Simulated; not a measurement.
The input, for the program:

```yaml
crystal:
  periodic: [false, false, false]
  atoms:
    - {symbol: B, position_ang: [0.000000, 0.000000, 0.000000]}
    - {symbol: H, position_ang: [0.821634, 0.845667, 1.838652]}
    - {symbol: H, position_ang: [-0.844790, -0.818867, 1.840289]}
    - {symbol: H, position_ang: [-0.820656, 0.819768, -1.850778]}
    - {symbol: H, position_ang: [0.843813, -0.846568, -1.828163]}
basis:
  gaussian: {orbitals: cc-pVDZ, point_charges: [{charge: 1.00, position_ang: [5.058, -0.734, -0.185]}]}
total_charge: 1
magnetization: {spin_polarized: false, initial_magnetization: 2}
correlation: {method: fic_nevpt4_sd, electrons: valence, active_space: {window: {electrons: 6, orbitals: 6}}}
```

```sh
$ dft run in.yaml --threads 1 --pin off --events-out ev --progress --plain --max-ram 2393MiB
```

Output:

```
311 factors; integrals over basis functions are off by at most 7.9e-4 eV
mean field evaluation 1: about -707.8756 eV, gradient 6.0e0 eV
mean field evaluation 2: about -707.8769 eV, gradient 6.0e0 eV
mean field evaluation 4: about -708.5028 eV, gradient 1.4e0 eV
mean field evaluation 8: about -708.4742 eV, gradient 6.3e-1 eV
mean field evaluation 16: about -709.2278 eV, gradient 1.5e-6 eV
mean field -709.22778489 eV, -26.0636403630 hartree, gradient 1.5e-6 eV, S^2 2.000000; 1 other end points of the search recorded, 0 dependent functions left out
reference -709.22778489 eV, -26.0636403630 hartree; 5, 3 occupied and 29, 31 virtual orbitals, 311 factors
state -712.39289004 eV, -26.1799558316 hartree
state -712.39289004 eV, -26.1799558316 hartree; corrected -713.55008339 eV, -26.2224819029 hartree
Total energy: -713.55008339 eV, -26.2224819029 hartree
```

Ran on 1 thread of Arm Neoverse V2, shared host: 0.63 s wall, 0.1 GiB peak host memory.
